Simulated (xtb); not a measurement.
xtb input (GFN2-xTB):

```bash
xtb mol.xyz --gfn 2 --sp --chrg 1 --uhf 0
```
mol.xyz:
```
3

C      0.04971801     0.58373572    -0.00114401
O      0.07409359    -0.58783396    -0.00094961
H     -0.89105678     1.20025732     0.01446098
```

End of the output:

```
         :::::::::::::::::::::::::::::::::::::::::::::::::::::
         ::                     SUMMARY                     ::
         :::::::::::::::::::::::::::::::::::::::::::::::::::::
         :: total energy              -6.070359649114 Eh    ::
         :: gradient norm              0.239069259376 Eh/a0 ::
         :: HOMO-LUMO gap              4.677910168159 eV    ::
         ::.................................................::
         :: SCC energy                -6.132197643665 Eh    ::
         :: -> isotropic ES            0.189469024586 Eh    ::
         :: -> anisotropic ES         -0.015842021566 Eh    ::
         :: -> anisotropic XC          0.004148990506 Eh    ::
         :: -> dispersion             -0.000272260019 Eh    ::
         :: repulsion energy           0.061837994551 Eh    ::
         :: add. restraining           0.000000000000 Eh    ::
         :: total charge               1.000000000000 e     ::
         :::::::::::::::::::::::::::::::::::::::::::::::::::::

           -------------------------------------------------
          |                Property Printout                |
           -------------------------------------------------

    * Orbital Energies and Occupations

         #    Occupation            Energy/Eh            Energy/eV
      -------------------------------------------------------------
         1        2.0000           -1.1431989             -31.1080
         2        2.0000           -1.0001738             -27.2161
         3        2.0000           -0.9716763             -26.4407
         4        2.0000           -0.9669703             -26.3126
         5        2.0000           -0.8863209             -24.1180 (HOMO)
         6                         -0.7144109             -19.4401 (LUMO)
         7                         -0.6699978             -18.2316
         8                         -0.2119890              -5.7685
         9                          0.2735379               7.4433
      -------------------------------------------------------------
                  HL-Gap            0.1719100 Eh            4.6779 eV
             Fermi-level           -0.8003659 Eh          -21.7791 eV

     #   Z          covCN         q      C6AA      α(0)
     1   6 C        1.774     0.334    23.793     7.886
     2   8 O        0.856     0.286    11.779     4.602
     3   1 H        0.919     0.380     0.515     1.122

 Mol. C6AA /au·bohr⁶  :         80.829227
 Mol. C8AA /au·bohr⁸  :       1933.525368
 Mol. α(0) /au        :         13.609213

Wiberg/Mayer (AO) data.
largest (>0.10) Wiberg bond orders for each atom

 ---------------------------------------------------------------------------
     #   Z sym  total        # sym  WBO       # sym  WBO       # sym  WBO
Note: The following floating-point exceptions are signalling: IEEE_DENORMAL
normal termination of xtb
 ---------------------------------------------------------------------------
     1   6 C    3.638 --     2 O    2.807     3 H    0.832
     2   8 O    2.831 --     1 C    2.807
     3   1 H    0.856 --     1 C    0.832
 ---------------------------------------------------------------------------

Topologies differ in total number of bonds
Writing topology from bond orders to xtbtopo.mol

molecular dipole:
                 x           y           z       tot (Debye)
 q only:       -0.568       0.911       0.009
   full:       -0.559       0.992       0.009       2.895
molecular quadrupole (traceless):
                xx          xy          yy          xz          yz          zz
 q only:       -0.272      -2.190       2.170      -0.026       0.035      -1.899
  q+dip:        0.307      -2.472       2.233      -0.047       0.039      -2.540
   full:        0.601      -1.979       0.937      -0.035       0.032      -1.538

           -------------------------------------------------
          | TOTAL ENERGY               -6.070359649114 Eh   |
          | GRADIENT NORM               0.239069259376 Eh/α |
          | HOMO-LUMO GAP               4.677910168159 eV   |
           -------------------------------------------------

------------------------------------------------------------------------
------------------------------------------------------------------------
 total:
 SCF:
```
